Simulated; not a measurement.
# Nudged elastic band run: FH₅SSi

input.yaml

```yaml
crystal:
  periodic: [false, false, false]
  atoms:
    - { symbol: Si, position_ang: [0.743733, 0.195168, -0.315236] }
    - { symbol: H, position_ang: [1.276791, 0.570313, 1.030042] }
    - { symbol: H, position_ang: [1.786207, -0.55055, -1.084913] }
    - { symbol: H, position_ang: [0.334349, 1.420764, -1.064757] }
    - { symbol: F, position_ang: [-0.558182, -0.776877, -0.122398] }
    - { symbol: S, position_ang: [-3.830034, -0.25895, 1.333496] }
    - { symbol: H, position_ang: [-2.652878, -0.584761, 0.729373] }
    - { symbol: H, position_ang: [-3.535484, -0.993906, 2.442095] }
basis:
  gaussian: { orbitals: "6-31G*" }
hamiltonian:
  xc: blyp
neb:
  order_check: false
  images: 5
  f_tol: 0.03
  max_iterations: 60
  spring: 0.1
  final_atoms:
    - { symbol: Si, position_ang: [-0.50710981, -0.06238831, -1.02845491] }
    - { symbol: H, position_ang: [-0.01657332, 0.49699151, 4.36036991] }
    - { symbol: H, position_ang: [0.3746033, -1.10204685, -0.42204678] }
    - { symbol: H, position_ang: [-0.08198674, 1.32756119, -0.70154505] }
    - { symbol: F, position_ang: [-0.45641312, -0.2747314, -2.64132953] }
    - { symbol: S, position_ang: [-2.50496178, -0.20580602, -0.21909135] }
    - { symbol: H, position_ang: [-2.61989759, -1.56026269, -0.33300638] }
    - { symbol: H, position_ang: [-0.62315895, 0.40188357, 3.93280608] }
  initial_path:
    images:
      - { positions_ang: [[0.743733, 0.195168, -0.315236], [1.276791, 0.570313, 1.030042], [1.786207, -0.55055, -1.084913], [0.334349, 1.420764, -1.064757], [-0.558182, -0.776877, -0.122398], [-3.830034, -0.25895, 1.333496], [-2.652878, -0.584761, 0.729373], [-3.535484, -0.993906, 2.442095]] }
      - { positions_ang: [[0.49574019, 0.11232978, -0.21486328], [0.85956711, 0.38471872, 1.28485079], [1.64679726, -0.41333931, -0.89551618], [0.0109135, 1.33104477, -0.88861743], [-0.6450148, -0.96161285, -0.24336736], [-3.32698437, -0.14265051, 1.15214266], [-2.8116013, -0.64762796, 0.49960668], [-2.66491559, -0.64166163, 2.25346611]] }
      - { positions_ang: [[0.24774738, 0.02949156, -0.11449056], [0.44234323, 0.19912444, 1.53965959], [1.50738752, -0.27612863, -0.70611936], [-0.312522, 1.24132553, -0.71247787], [-0.73184759, -1.1463487, -0.36433671], [-2.82393474, -0.02635102, 0.97078932], [-2.9703246, -0.71049493, 0.26984036], [-1.79434719, -0.28941726, 2.06483723]] }
      - { positions_ang: [[-0.00024543, -0.05334666, -0.01411784], [0.02511934, 0.01353015, 1.79446838], [1.36797778, -0.13891794, -0.51672254], [-0.63595751, 1.1516063, -0.5363383], [-0.81868039, -1.33108455, -0.48530607], [-2.32088511, 0.08994848, 0.78943599], [-3.1290479, -0.77336189, 0.04007404], [-0.92377878, 0.06282712, 1.87620834]] }
      - { positions_ang: [[-0.16920023, -0.05636055, -0.35223019], [0.01122178, 0.17468394, 2.64976889], [1.03685295, -0.45996091, -0.48516395], [-0.45130058, 1.21025793, -0.59140722], [-0.69792463, -0.97896683, -1.20398056], [-2.382244, -0.00863636, 0.45326021], [-2.95933113, -1.03566216, -0.0842861], [-0.82357217, 0.17584593, 2.56174092]] }
      - { positions_ang: [[-0.33815502, -0.05937443, -0.69034255], [-0.00267577, 0.33583773, 3.5050694], [0.70572813, -0.78100388, -0.45360537], [-0.26664366, 1.26890956, -0.64647613], [-0.57716888, -0.62684912, -1.92265504], [-2.44360289, -0.10722119, 0.11708443], [-2.78961436, -1.29796242, -0.20864624], [-0.72336556, 0.28886475, 3.2472735]] }
      - { positions_ang: [[-0.50710981, -0.06238831, -1.02845491], [-0.01657332, 0.49699151, 4.36036991], [0.3746033, -1.10204685, -0.42204678], [-0.08198674, 1.32756119, -0.70154505], [-0.45641312, -0.2747314, -2.64132953], [-2.50496178, -0.20580602, -0.21909135], [-2.61989759, -1.56026269, -0.33300638], [-0.62315895, 0.40188357, 3.93280608]] }
```

Launched with:

```bash
$ dft run input.yaml --threads 1 --pin off --max-ram 2048MiB --backend cpu --events-out ev --progress --plain --runs-dir out
```

Output, in part (warnings, iteration lines, the closing report on the highest movable image, with atoms numbered from 0):

```
NEB end point (image 0): max|allowed force component| = 1.680e-2 eV/Å (the criterion of neb.relax_end_points is 1.000e-2)
NEB end point (image 6): max|allowed force component| = 3.482e-3 eV/Å (the criterion of neb.relax_end_points is 1.000e-2)
NEB iter   1: max|band force component| = 2.127e1 eV/Å  barrier→ = 4.9404 eV  barrier← = 5.3685 eV  Δτ_max = 0.1975 Å  (171 SCF iters)
NEB iter   2: max|band force component| = 7.254e0 eV/Å  barrier→ = 2.7269 eV  barrier← = 3.1550 eV  Δτ_max = 0.2000 Å  (150 SCF iters)
NEB iter   3: max|band force component| = 3.376e0 eV/Å  barrier→ = 2.3438 eV  barrier← = 2.7719 eV  Δτ_max = 0.1980 Å  (136 SCF iters)
NEB iter   4: max|band force component| = 1.264e0 eV/Å  barrier→ = 2.2380 eV  barrier← = 2.6661 eV  Δτ_max = 0.2000 Å  (130 SCF iters)
NEB iter   5: max|band force component| = 5.200e-1 eV/Å  barrier→ = 2.1813 eV  barrier← = 2.6094 eV  CI = image 3  Δτ_max = 0.1936 Å  (130 SCF iters)
NEB iter   6: max|band force component| = 6.510e-1 eV/Å  barrier→ = 2.1359 eV  barrier← = 2.5640 eV  CI = image 3  Δτ_max = 0.1003 Å  (137 SCF iters)
NEB iter   7: max|band force component| = 2.837e-1 eV/Å  barrier→ = 2.1323 eV  barrier← = 2.5604 eV  CI = image 3  Δτ_max = 0.1963 Å  (133 SCF iters)
NEB iter   8: max|band force component| = 4.535e-1 eV/Å  barrier→ = 2.0908 eV  barrier← = 2.5189 eV  CI = image 3  Δτ_max = 0.1004 Å  (136 SCF iters)
NEB iter   9: max|band force component| = 3.259e-1 eV/Å  barrier→ = 2.0792 eV  barrier← = 2.5073 eV  CI = image 3  Δτ_max = 0.1000 Å  (131 SCF iters)
NEB iter  10: max|band force component| = 1.587e-1 eV/Å  barrier→ = 2.0729 eV  barrier← = 2.5010 eV  CI = image 3  Δτ_max = 0.1358 Å  (131 SCF iters)
NEB iter  11: max|band force component| = 9.329e-2 eV/Å  barrier→ = 2.0741 eV  barrier← = 2.5022 eV  CI = image 3  Δτ_max = 0.0722 Å  (131 SCF iters)
NEB iter  12: max|band force component| = 9.138e-2 eV/Å  barrier→ = 2.0726 eV  barrier← = 2.5007 eV  CI = image 3  Δτ_max = 0.0484 Å  (126 SCF iters)
NEB iter  13: max|band force component| = 1.385e-1 eV/Å  barrier→ = 2.0726 eV  barrier← = 2.5007 eV  CI = image 3  Δτ_max = 0.0243 Å  (126 SCF iters)
NEB iter  14: max|band force component| = 3.543e-2 eV/Å  barrier→ = 2.0710 eV  barrier← = 2.4991 eV  CI = image 3  Δτ_max = 0.0114 Å  (126 SCF iters)
NEB iter  15: max|band force component| = 2.193e-2 eV/Å  barrier→ = 2.0708 eV  barrier← = 2.4989 eV  CI = image 3  Δτ_max = 0.0000 Å  (241 SCF iters)
Total energy: -21508.36905703 eV, -790.4179839499 hartree
Atom 0 at    -0.166289    -0.052269    -0.145509 Å, force     0.008595     0.003353     0.020911 eV/Å
Atom 1 at    -0.145014     0.288554     1.535844 Å, force    -0.000636     0.002739     0.003069 eV/Å
Atom 2 at     1.131213    -0.752712     0.126827 Å, force    -0.005393     0.003814    -0.000624 eV/Å
Atom 3 at    -0.104931     1.387571    -0.504867 Å, force     0.000809     0.008853    -0.000311 eV/Å
Atom 4 at    -0.671527    -0.960333    -1.409996 Å, force    -0.008570    -0.018274    -0.024097 eV/Å
Atom 5 at    -2.598066     0.062690     0.708223 Å, force     0.008901    -0.001651     0.001918 eV/Å
Atom 6 at    -2.687613    -1.235282     1.119001 Å, force    -0.000749     0.002794    -0.001408 eV/Å
Atom 7 at    -1.193272     0.282982     1.518179 Å, force    -0.002957    -0.001628     0.000542 eV/Å
Dipole moment:     0.172144    -0.046170     0.278671 e Å
```

The forces met the threshold. Neighbouring images differ by up to 2.3 eV, so the band resolves the path poorly. Another band between the same ends (5 images) ends at a top of the same energy, where a vibrational analysis finds 1 clearly imaginary mode. The orbitals stay closed-shell, which can raise the energy where a bond breaks towards radicals; this wasn't checked here.

Final band (atoms are numbered from 1 in the order of the input):

| image | path coordinate (Å) | energy (eV) | Si1–H2 (Å) | S6–H8 (Å) | Si1–S6 (Å) |
| --- | --- | --- | --- | --- | --- |
| 0 | 0.00 | 0.00 | 1.49 | 1.36 | 4.88 |
| 1 | 1.62 | 0.01 | 1.49 | 1.36 | 4.29 |
| 2 | 3.24 | 0.14 | 1.50 | 1.36 | 3.76 |
| 3 | 4.86 | 2.07 | 1.72 | 1.64 | 2.58 |
| 4 | 6.44 | -0.21 | 2.88 | 2.62 | 2.18 |
| 5 | 8.03 | -0.42 | 4.33 | 3.52 | 2.16 |
| 6 | 9.62 | -0.43 | 5.44 | 4.60 | 2.16 |

Time of the run: 2.4 min on 1 thread of Arm Neoverse V1 (shared host), peak memory 0.11 GiB.
